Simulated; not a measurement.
A nudged elastic band was laid between two geometries of BH3N (5 atoms, charge 0, multiplicity 2).

Computed with UKS PBE0-D4/def2-TZVP.

* movable images: 9
* climbing image: yes
* spring: 5.0 eV/Å²
* optimiser: quadratic models (default)
* start path: through a guess of the saddle point
* force threshold: 0.03 eV/Å
* iteration limit: 60
* end points: relaxed

Initial state:

```xyz
5
Properties=species:S:1:pos:R:3
B -0.310 -0.371 -0.092
N 0.522 0.663 -0.021
H -0.363 -1.138 0.843
H -1.002 -0.554 -1.059
H 1.202 1.327 0.288
```

Final state:

```xyz
5
Properties=species:S:1:pos:R:3
B -0.412 -0.788 0.287
N 0.048 0.317 -0.386
H -0.054 -1.131 1.375
H -0.276 0.577 -1.303
H 0.743 0.951 -0.015
```

Problem. Which bonds break or form, and what moves?

Solution. Bonds broken: B1–H4. Bonds formed: N2–H4.

Problem. Give the energies along the band, and the barrier.

Solution. The forces met the threshold. The highest image is number 5 of 0 to 10, 149.2 kJ/mol above the first end and 190.4 kJ/mol above the last; the last end lies 41.2 kJ/mol below the first. A vibrational analysis at the climbing image gives one clearly imaginary mode, 1785i cm⁻¹: a first-order saddle point.

```tsv
image	path coordinate (Å)	energy (kJ/mol)	B1–H4 (Å)	N2–H4 (Å)
0	0.00	0.0	1.20	2.21
1	0.30	0.4	1.21	2.20
2	0.60	0.3	1.21	2.17
3	0.90	20.6	1.22	1.93
4	1.20	90.9	1.26	1.62
5	1.50	149.2	1.35	1.28
6	1.73	103.8	1.50	1.09
7	1.96	36.4	1.70	1.02
8	2.20	-10.1	1.88	1.00
9	2.43	-34.0	2.02	1.00
10	2.66	-41.2	2.10	1.01
```

Problem. What is the geometry of the highest image?

Solution. 
```xyz
5
Properties=species:S:1:pos:R:3
B -0.249 -0.599 0.150
N 0.416 0.475 -0.268
H -0.425 -1.359 1.052
H -0.583 0.079 -0.974
H 0.890 1.330 -0.001
```

Problem. What are the harmonic wavenumbers there?

Solution. 1785i, 205, 663, 740, 853, 1539, 2121, 2649, 3497 cm⁻¹.

Time of the run: 110 s on 2 threads of AMD EPYC 7R13 Processor (Zen 3), on a shared host, peak memory 0.16 GiB.
